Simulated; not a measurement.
For Al2CdS4 (I-4, No. 82), BLYP (PAW) gives:

| Item | Value |
|---|---|
| equilibrium lattice constant a | 5.744 Å |
| lattice parameter c | 10.442 Å |
| bulk modulus | 37.0 GPa |
| band gap | 2.41 eV |

What does r²SCAN+rVV10 (PAW) give for the same quantities?


- lattice constant a: 5.558 Å (drops by 3.2 %)
- lattice parameter c: 10.114 Å (decreases by 3.1 %)
- bulk modulus: 45.9 GPa (increases by 24 %)
- band gap: 3.40 eV (goes up by 0.99 eV)

Changes are worked out from the printed values.

Unless a cell is named, each level is at its own relaxed cell (BLYP 24.60, r²SCAN+rVV10 22.32 Å³/atom).

Levels without +SOC have no spin–orbit coupling; where heavier elements are present it shifts gaps, mostly down, and can invert bands. Density-functional gaps are differences of (generalised) Kohn–Sham levels.

The program's density-functional and Hartree–Fock values are scalar-relativistic unless marked +SOC, with PAW data made under PBE.
